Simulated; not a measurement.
Reaction: C2H6S (methylsulfanylmethane, SMILES CSC) + H+ → C2H7S+ (SMILES C[SH+]C)
Each species at its own B3LYP-D3(BJ)/def2-TZVP minimum.

Total energies in hartree. Radicals and triplets start from unrestricted determinants; spin-orbit coupling is neglected. Cores are frozen in correlated methods. No relativity.

```csv
species,HF/cc-pV(T+d)Z,CCSD(T)/cc-pV(T+d)Z,HF/cc-pV(Q+d)Z,CCSD(T)/cc-pV(Q+d)Z,CCSD(T)/cc-pV(D+d)Z,CCSDT(Q)/cc-pV(D+d)Z
"1: C2H6S (methylsulfanylmethane, SMILES S(C)C)",-476.80438,-477.40946,-476.81330,-477.45258,-477.25546,-477.25726
2: C2H7S+ (SMILES C[SH+]C),-477.13645,-477.73655,-477.14558,-477.77837,-477.58508,-477.58693
```

### Question
Work out the proton affinity (enthalpy at 298 K, B3LYP-D3(BJ) rigid-rotor harmonic-oscillator terms), positive where energy is released in kcal/mol: take Hartree-Fock from cc-pV(Q+d)Z, extrapolate the CCSD(T) correlation energy as X^-3 (X = 3, 4), and add CCSDT(Q) - CCSD(T) in cc-pV(D+d)Z. The further terms named in the bracket sum to -0.00837 hartree. 1 hartree = 627.51 kcal/mol.

### Answer

Species 1: correlation (64·(-0.63928) - 27·(-0.60508))/37 = -0.66424; step -0.00180; E1 = -476.81330 + (-0.66424) + (-0.00180) = -477.47934
H+ has no electrons: E = 0
Species 2: correlation (64·(-0.63279) - 27·(-0.60010))/37 = -0.65664; step -0.00185; E2 = -477.14558 + (-0.65664) + (-0.00185) = -477.80407
+1·E1 -1·E2 -0.00837 = 0.31636 hartree = 198.5 kcal/mol.
